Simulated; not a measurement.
A made-up structure of CH$_{2}$NS$_{2}$ (charge -1), singlet:

```xyz
6
angstrom
N -0.6380 0.4140 0.1896
C 0.5347 -0.2091 -0.1360
S 1.4611 -0.7878 1.1622
S 0.9017 -0.2974 -1.7901
H 1.1151 0.6161 0.1894
H -1.2900 0.5806 -0.5586
```

It is relaxed with PBE-D4/def2-SVPD and then PBE0-D4/def2-TZVPD. Atoms count as bonded within 1.22 times the sum of their covalent radii (H–H: 0.88 Å). The end point is not checked to be a true minimum.

**Question.** Does its bonding change? (Judge from chemistry; the calculation decides.)

**Answer.** Computed: Yes. Formed: S3–H5; broken: C2–H5.

Where it ends: The first stage lowers the energy by 3.28 eV in 17 steps. It ends as CH₂NS₂ ([NH][C]([S])[SH]), total charge -1:
N1  (-1.066, 0.167, 0.057)
C2  (0.177, 0.064, -0.244)
S3  (1.218, 0.016, 1.242)
S4  (0.963, -0.031, -1.765)
H5  (2.381, -0.089, 0.584)
H6  (-1.589, 0.189, -0.817)
(Å)

Labels in which every atom is bracketed show which atoms are joined, not bond orders.

For scale, one of the runs: PBE0-D4/def2-TZVPD relaxation, 184 basis functions, launched by `dft run in.yaml --threads 2 --pin off --events-out ev --progress --plain --max-ram 4352MiB`. The run took about 34 s on 2 CPU threads of an Arm Neoverse V2 (shared host).
